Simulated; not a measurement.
in.yaml

```yaml
crystal:
  periodic: [false, false, false]
  atoms:
    - {symbol: Al, position_ang: [0.000000, 0.000172, 0.656596]}
    - {symbol: C, position_ang: [0.000000, -0.006631, -1.294219]}
    - {symbol: H, position_ang: [0.000000, 1.384070, 1.440936]}
    - {symbol: H, position_ang: [0.000000, -1.352649, 1.492793]}
    - {symbol: H, position_ang: [0.000000, -1.010538, -1.723820]}
    - {symbol: H, position_ang: [-0.874941, 0.526768, -1.682149]}
    - {symbol: H, position_ang: [0.874941, 0.526768, -1.682149]}
basis:
  gaussian: {orbitals: 6-31G}
total_charge: 1
magnetization: {spin_polarized: false, initial_magnetization: 1}
correlation: {method: qcisd_t, electrons: outside_noble_gas}
output: {forces: true}
```

```sh
$ dft run in.yaml --threads 1 --pin off --events-out ev --progress --plain --max-ram 2393MiB
```

(1) How does this run end?

Answers

(1) Refused. The input was made wrong on purpose (a method name that the input doesn't accept), so the run isn't a sound calculation of what was asked.
```
Error: YAML parse error: error: line 15 column 23: unknown variant `qcisd_t`, expected one of mp2, rpa, ccsd, ccsd_t, bccd, bccd_t, ccsdt, ccsdt_q, ccsdt_q_b, ccsdtq, fci, sc_nevpt2, fic_nevpt4_sd, fic_mrcisd_q, fic_mrcisd_q_relaxed
  --> <input>:15:23
   |
13 | total_charge: 1
14 | magnetization: {spin_polarized: false, initial_magnetization: 1}
15 | correlation: {method: qcisd_t, electrons: outside_noble_gas}
   |                       ^ unknown variant `qcisd_t`, expected one of mp2, rpa, ccsd, ccsd_t, bccd, bccd_t, ccsdt, ccsdt_q, ccsdt_q_b, ccsdtq, fci, sc_nevpt2, fic_nevpt4_sd, fic_mrcisd_q, fic_mrcisd_q_relaxed
16 | output: {forces: true}
   |
```

Cost: the CCSD(T)/6-31G run behind this (7 atoms in its input) lasted 0.03 s of wall time on one thread of Arm Neoverse V2. The host was shared, and the program was a development build.
